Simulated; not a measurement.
A nudged elastic band was laid between two geometries of C$_{2}$H$_{6}$N (9 atoms, charge 0, multiplicity 2).

These are results of UKS PBE0-D4/def2-SVP, not measurements.

```yaml
movable_images: 5
climbing_image: yes
spring: 5.0 eV/Å²
optimiser: quadratic models (default)
start_path: through a guess of the saddle point
force_threshold: 0.05 eV/Å
iteration_limit: 60
end_points: relaxed
```

Initial state:

```xyz
9
Properties=species:S:1:pos:R:3
C -0.556 0.654 -0.584
C 0.397 -0.326 0.074
N 0.042 -0.606 1.430
H -1.581 0.255 -0.577
H -0.269 0.855 -1.627
H -0.565 1.608 -0.036
H 1.440 0.059 0.026
H 0.440 -1.273 -0.510
H 0.741 -1.273 1.787
```

Final state:

```xyz
9
Properties=species:S:1:pos:R:3
C -0.191 0.923 -0.842
C 0.394 -0.228 -0.114
N -0.281 -0.455 1.150
H -1.241 -0.753 0.984
H -0.017 1.054 -1.913
H -0.633 1.743 -0.271
H 1.462 -0.014 0.112
H 0.425 -1.111 -0.793
H 0.171 -1.205 1.670
```

Task: Which bonds break or form, and what moves?

Result: Bonds broken: C1–H4. Bonds formed: N3–H4.

Task: What energy profile does the band end with?

Result: The run converged. The highest image is number 3 of 0 to 6, 1.60 eV above the first end and 1.47 eV above the last; the last end lies 0.13 eV above the first. The profile has 3 maxima (images 1, 3, 5) with wells between them (images 2, 4): this band takes more than one step, which may be the mechanism or a detour left from its start path. Neighbouring images differ by up to 1.5 eV, so the band resolves the path poorly. A vibrational analysis at the climbing image gives one clearly imaginary mode, 2038i cm⁻¹: a first-order saddle point.

```json
{"image": "0", "path coordinate (Å)": "0.00", "energy (eV)": "0.00", "C1–H4 (Å)": "1.10", "N3–H4 (Å)": "2.72"}
{"image": "1", "path coordinate (Å)": "2.48", "energy (eV)": "0.10", "C1–H4 (Å)": "1.10", "N3–H4 (Å)": "3.38"}
{"image": "2", "path coordinate (Å)": "4.97", "energy (eV)": "0.06", "C1–H4 (Å)": "1.10", "N3–H4 (Å)": "2.92"}
{"image": "3", "path coordinate (Å)": "7.45", "energy (eV)": "1.60", "C1–H4 (Å)": "1.39", "N3–H4 (Å)": "1.31"}
{"image": "4", "path coordinate (Å)": "9.69", "energy (eV)": "0.13", "C1–H4 (Å)": "2.74", "N3–H4 (Å)": "1.02"}
{"image": "5", "path coordinate (Å)": "11.92", "energy (eV)": "0.20", "C1–H4 (Å)": "2.72", "N3–H4 (Å)": "1.02"}
{"image": "6", "path coordinate (Å)": "14.15", "energy (eV)": "0.13", "C1–H4 (Å)": "2.69", "N3–H4 (Å)": "1.02"}
```

Task: What is the geometry of the highest image?

Result: 
```xyz
9
Properties=species:S:1:pos:R:3
C -0.438 0.612 -0.548
C 0.724 -0.192 -0.034
N -0.015 -0.559 1.201
H -0.871 0.311 0.738
H -1.099 0.140 -1.283
H -0.334 1.700 -0.630
H 1.611 0.409 0.214
H 1.038 -1.044 -0.656
H -0.527 -1.425 0.980
```

Time of the run: 3 min on 2 threads of Intel(R) Xeon(R) Platinum 8559C (Emerald Rapids) (shared host), peak memory 0.18 GiB.
